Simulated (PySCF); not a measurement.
Electrostatic solvation of a mixed set.

Computed with PySCF at PBE0/def2-SVPD, non-relativistic, each on one gas-phase PBE0-D3(BJ)/def2-SVP geometry that isn't relaxed in the solvent. The solvent is an IEF-PCM continuum (van der Waals radii × 1.2). The model holds no explicit solvent molecules, cavitation or dispersion.

Question: Order them by E(solvent) − E(gas) in chloroform (ε = 4.711), most negative first (kcal/mol).
A. `CC1=CC1(F)F`
B. `C#CC(C)(F)F`
C. `[F:1][CH2:2][C:3]1=[C:4]([F:5])[CH2:6]1` with F1–C2–C3–C4 -2°

Answer: A (-3.4), B (-3.2), C (-2.2).

| SMILES | charge | ΔE (kcal/mol) | polarisation term (kcal/mol) | HOMO shift (eV) | dipole gas (D) | dipole solvent (D) | atoms | lowest singlet, gas (eV) | lowest singlet, solvent (eV) |
| --- | --- | --- | --- | --- | --- | --- | --- | --- | --- |
| CC1=CC1(F)F | 0 | -3.4 | -3.8 | +0.02 | 3.38 | 3.94 | 10 | 6.18 | 6.32 |
| C#CC(C)(F)F | 0 | -3.2 | -3.5 | +0.03 | 2.40 | 2.84 | 10 | 6.48 | 6.50 |
| FCC1=C(F)C1 | 0 | -2.2 | -2.5 | +0.15 | 2.40 | 2.89 | 10 | 6.42 | 6.37 |

The polarisation term is half the interaction of the solute with the induced surface charges. Singlets are vertical TDDFT energies (frozen core, non-equilibrium response), the lowest in each medium.

Time and hardware: 6 timed runs behind this (TDDFT PBE0/def2-SVPD; inputs of 10 atoms) took 24 to 83 s of wall time each (median 40 s), on one thread of Arm Neoverse N1. The hosts were shared with other jobs.
